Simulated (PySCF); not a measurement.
# CCSDT(Q)/STO-3G run of H2S2

What is the energy change on altering one bond length of H2S2 at CCSDT(Q)/STO-3G? The job is set up through a Python script.

Program for the calculation: PySCF 2.14.0.

8 further runs of the same task are left out: 8 set aside as unsound or not needed.

**1. The system as given**

H2S2: 4 atoms, total charge 0, spin state singlet. Geometry: relaxed at GFN2-xTB.

Bond lengths: S1–S2 2.045 Å, S1–H3 1.340 Å, S2–H4 1.340 Å. Angles: S1–S2–H4 98.2°, S2–S1–H3 98.1°.

**2. A single-point energy at CCSDT(Q)/STO-3G**

The input, mol.xyz:

```xyz
4
H2S2
S     -0.427380    -0.511820    -0.893940
S     -0.422510     0.717510     0.740680
H      0.706880    -0.077850    -1.459730
H      0.143010    -0.127830     1.612990
```

The input, input.py:

```python
from pyscf import gto, scf, cc

system = gto.M(
    atom='mol.xyz',
    basis='sto-3g',
    max_memory=1860,
    verbose=4,
)

hf = scf.RHF(system)
hf.conv_tol = 1e-10
hf.kernel()
if not hf.converged:
    hf = hf.newton().run(hf.mo_coeff, hf.mo_occ)

mycc = cc.CCSDT(hf, frozen=10)
mycc.kernel()
e_bracket, e_q = mycc.ccsdt_q()
e_tot = mycc.e_tot + e_q
print('Final energy', e_tot)
```

The run is started by

```
OMP_NUM_THREADS=1 python input.py
```

Log:

```text
PySCF version 2.14.0

[INPUT] num. atoms = 4
[INPUT] num. electrons = 34
[INPUT] charge = 0
[INPUT] spin (= nelec alpha-beta = 2S) = 0
[INPUT] symmetry False subgroup None
[INPUT] Mole.unit = angstrom
[INPUT] Symbol           X                Y                Z      unit          X                Y                Z       unit  Magmom
[INPUT]  1 S     -0.427380000000  -0.511820000000  -0.893940000000 AA   -0.807631151117  -0.967199625075  -1.689301771794 Bohr   0.0
[INPUT]  2 S     -0.422510000000   0.717510000000   0.740680000000 AA   -0.798428184890   1.355897391637   1.399682345943 Bohr   0.0
[INPUT]  3 H      0.706880000000  -0.077850000000  -1.459730000000 AA    1.335809602933  -0.147115178797  -2.758489915811 Bohr   0.0
[INPUT]  4 H      0.143010000000  -0.127830000000   1.612990000000 AA    0.270249733074  -0.241563690503   3.048109341662 Bohr   0.0

nuclear repulsion = 85.5583699658017
number of shells = 12
number of NR pGTOs = 60
number of NR cGTOs = 20
basis = sto-3g
ecp = {}

******** <class 'pyscf.scf.hf.RHF'> ********
method = RHF
initial guess = minao
damping factor = 0
level_shift factor = 0
DIIS = <class 'pyscf.scf.diis.CDIIS'>
diis_start_cycle = 1
diis_space = 8
diis_damp = 0
SCF conv_tol = 1e-10
SCF conv_tol_grad = None
SCF max_cycles = 50
direct_scf = True
direct_scf_tol = 1e-13
Set gradient conv threshold to 1e-05
Initial guess from minao.
init E= -787.034249887016
  HOMO = -0.238132952649826  LUMO = 0.13078998805424  gap/eV = 10.03890
cycle= 1 E= -787.468915854383  delta_E= -0.435  |g|= 0.207  |ddm|= 2.59
  HOMO = -0.244348955251198  LUMO = 0.373017659045637  gap/eV = 16.79940
cycle= 2 E= -787.490366982239  delta_E= -0.0215  |g|= 0.0233  |ddm|= 0.419
  HOMO = -0.270494493237824  LUMO = 0.342383608945499  gap/eV = 16.67726
cycle= 3 E= -787.490671998875  delta_E= -0.000305  |g|= 0.00379  |ddm|= 0.0484
  HOMO = -0.270045364924717  LUMO = 0.342993831515962  gap/eV = 16.68165
cycle= 4 E= -787.490681608233  delta_E= -9.61e-06  |g|= 0.000497  |ddm|= 0.0103
  HOMO = -0.269959991694729  LUMO = 0.343125786527855  gap/eV = 16.68291
cycle= 5 E= -787.490681862249  delta_E= -2.54e-07  |g|= 0.000132  |ddm|= 0.00188
  HOMO = -0.269971235045094  LUMO = 0.343118079549596  gap/eV = 16.68301
cycle= 6 E= -787.490681886173  delta_E= -2.39e-08  |g|= 2.88e-05  |ddm|= 0.0007
  HOMO = -0.269969825983278  LUMO = 0.343118400217822  gap/eV = 16.68298
cycle= 7 E= -787.490681887483  delta_E= -1.31e-09  |g|= 4.33e-06  |ddm|= 0.000192
  HOMO = -0.269969812010967  LUMO = 0.343118384428118  gap/eV = 16.68298
cycle= 8 E= -787.490681887508  delta_E= -2.55e-11  |g|= 7.92e-07  |ddm|= 2.4e-05
  HOMO = -0.269969842729298  LUMO = 0.343118355189448  gap/eV = 16.68298
Extra cycle  E= -787.490681887508  delta_E= 6.82e-13  |g|= 3.41e-07  |ddm|= 2.41e-06
converged SCF energy = -787.490681887508

******** <class 'pyscf.cc.rccsdt.RCCSDT'> ********
RCCSDT nocc = 7, nmo = 10
Allocating only the i<=j<=k part of the T3 amplitude in memory
frozen orbitals 10
max_cycle = 50
conv_tol = 1e-07
conv_tol_normt = 1e-06
diis with the T3 amplitude
diis_space = 6
diis_start_cycle = 0
diis_start_energy_diff = 1e+09
einsum_backend: numpy
_make_eris_incore_RCCSDT
blksize  7    blksize_oovv  4    blksize_oooo  4    blksize_vvvv  1

WARN: A large `blksize` is being used, which may cause large memory consumption
      for storing contraction intermediates. If memory is sufficient, consider using
      `pyscf.cc.rccsdt_highm.RCCSDT` instead.

Approximate memory usage estimate
    T3 memory                17.7 KB
    R3 memory                17.7 KB
    Symmetrized T3 memory    11.8 KB
    ERIs memory              78.1 KB
    T1-ERIs memory           78.1 KB
    Intermediates memory     78.1 KB
    Block workspace          37.1 KB
    T3 einsum buffer         37.1 KB
Total estimated memory        356 KB
Init t2, MP2 energy = -787.538024915120  E_corr(MP2) -0.047343027613
Init E_corr(RCCSDT) = -0.0473430276126606
cycle =  1  E_corr(RCCSDT) = -0.060858525072  dE = -1.351549745930e-02  norm(d tamps) = 5.15395580e-02
cycle =  2  E_corr(RCCSDT) = -0.065633892755  dE = -4.775367683493e-03  norm(d tamps) = 2.03064854e-02
cycle =  3  E_corr(RCCSDT) = -0.068670536313  dE = -3.036643557865e-03  norm(d tamps) = 8.73834106e-03
cycle =  4  E_corr(RCCSDT) = -0.068749717172  dE = -7.918085887551e-05  norm(d tamps) = 1.42609127e-03
cycle =  5  E_corr(RCCSDT) = -0.068723758788  dE =  2.595838407085e-05  norm(d tamps) = 6.26920410e-04
cycle =  6  E_corr(RCCSDT) = -0.068724640271  dE = -8.814829894205e-07  norm(d tamps) = 1.14524355e-04
cycle =  7  E_corr(RCCSDT) = -0.068724496875  dE =  1.433957821928e-07  norm(d tamps) = 2.94257995e-05
cycle =  8  E_corr(RCCSDT) = -0.068725061210  dE = -5.643348386930e-07  norm(d tamps) = 1.26626288e-05
cycle =  9  E_corr(RCCSDT) = -0.068725281953  dE = -2.207428110440e-07  norm(d tamps) = 5.37620420e-06
cycle = 10  E_corr(RCCSDT) = -0.068725315653  dE = -3.370020529303e-08  norm(d tamps) = 1.37599819e-06
cycle = 11  E_corr(RCCSDT) = -0.068725285846  dE =  2.980672321462e-08  norm(d tamps) = 5.86728978e-07
RCCSDT converged
E(RCCSDT) = -787.5594071733542   E_corr = -0.06872528584646098
E_corr(same-spin) = -0.00167946662951601
E_corr(oppo-spin) = -0.067045819216945
_make_eris_incore_RCCSDT
[Q] correction = -1.182879046078e-05    (Q) correction = -1.778402407798e-05
Final energy -787.5594249573783
```

It took 1.4 s on 1 thread of Arm Neoverse V1, shared host; peak memory 0.1 GiB.

**3. The distorted shape, same level**

The input, geometry.xyz:

```xyz
4
H2S2
S     -0.879786     0.164437    -1.591773
S     -0.874916     1.393767     0.042847
H      0.254474     0.598407    -2.157563
H      0.143010    -0.127830     1.612990
```

The input, run.py:

```python
from pyscf import gto, scf, cc

system = gto.M(
    atom='geometry.xyz',
    verbose=3,
    max_memory=1860,
    basis='sto-3g',
)

hf = scf.RHF(system)
hf.conv_tol = 1e-10
hf.kernel()
if not hf.converged:
    hf = hf.newton().run(hf.mo_coeff, hf.mo_occ)

mycc = cc.CCSDT(hf, frozen=10)
mycc.kernel()
e_bracket, e_q = mycc.ccsdt_q()
e_final = mycc.e_tot + e_q
print(f'total energy: {e_final:.8f} hartree')
```

The run is started by

```
OMP_NUM_THREADS=1 python run.py
```

Log:

```text
converged SCF energy = -787.266586525054
_make_eris_incore_RCCSDT

WARN: A large `blksize` is being used, which may cause large memory consumption
      for storing contraction intermediates. If memory is sufficient, consider using
      `pyscf.cc.rccsdt_highm.RCCSDT` instead.

RCCSDT converged
E(RCCSDT) = -787.4430080524153   E_corr = -0.1764215273611699
E_corr(same-spin) = -0.00479950135106088
E_corr(oppo-spin) = -0.171622026010109
_make_eris_incore_RCCSDT
total energy: -787.44332204 hartree
```

Wall time 1.7 s (1 thread of Arm Neoverse V1, shared host); peak memory 0.1 GiB.

**4. Outcome**

Level: CCSDT(Q)/STO-3G, 10 core orbitals frozen.

```
                                                         quantity          value
                                        first shape: total energy  -787.55942 Eh
                first shape: dipole moment (Hartree–Fock density)         1.08 D
                 first shape: HOMO energy (Hartree–Fock orbitals)       -7.35 eV
                 first shape: LUMO energy (Hartree–Fock orbitals)        9.34 eV
               first shape: HOMO–LUMO gap (Hartree–Fock orbitals)       16.68 eV
        first shape: correlation energy (10 core orbitals frozen)      -68.7 mEh
                                       first shape: T1 diagnostic          0.006
                                    distorted shape: total energy  -787.44332 Eh
            distorted shape: dipole moment (Hartree–Fock density)         1.10 D
             distorted shape: HOMO energy (Hartree–Fock orbitals)       -5.86 eV
             distorted shape: LUMO energy (Hartree–Fock orbitals)        3.08 eV
           distorted shape: HOMO–LUMO gap (Hartree–Fock orbitals)        8.93 eV
    distorted shape: correlation energy (10 core orbitals frozen)     -176.7 mEh
                                   distorted shape: T1 diagnostic          0.016
energy change with the S2–H4 bond stretched from 1.340 to 2.412 Å       3.159 eV
```

In words: With the S2–H4 bond stretched from 1.340 to 2.412 Å the energy rises by 3.16 eV (73 kcal/mol). The first shape isn't relaxed at this level, so the change isn't measured from a minimum. The minimal basis adds a large error of its own. Mulliken charges (distorted shape) of the mean-field density run from -0.09 on H4 to +0.06 on S2.
